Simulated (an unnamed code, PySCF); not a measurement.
Species: CH₂O₂, charge 0, multiplicity 3. 
Coordinates optimised at B3LYP-D3(BJ)/def2-TZVP (unnamed code):
```
C
O 1 1.3356
O 1 1.3803 2 111.19
H 3 0.9727 1 110.34 2 -31.57
H 1 1.0996 2 113.04 3 -134.05
```
Charge 0, spin multiplicity 3.

Dipole moments at this geometry, in debye (magnitudes).

```json
[
 {"level": "revPBE/def2-TZVPD", "program": "unnamed code", "dipole (D)": "1.52"},
 {"level": "M06-L/def2-TZVPD", "program": "PySCF", "dipole (D)": "1.49"},
 {"level": "B3LYP/def2-TZVPD", "program": "unnamed code", "dipole (D)": "1.51"},
 {"level": "BHLYP/def2-TZVPD", "program": "unnamed code", "dipole (D)": "1.50"},
 {"level": "r2SCANh/def2-TZVPD", "program": "unnamed code", "dipole (D)": "1.50"},
 {"level": "HSE06/def2-TZVPD", "program": "unnamed code", "dipole (D)": "1.51"},
 {"level": "CAM-B3LYP/def2-TZVPD", "program": "unnamed code", "dipole (D)": "1.53"},
 {"level": "wB97X-V/def2-TZVPD", "program": "unnamed code", "dipole (D)": "1.55"},
 {"level": "CCSD(T)/aug-cc-pVDZ", "program": "unnamed code", "dipole (D)": "1.50"}
]
```
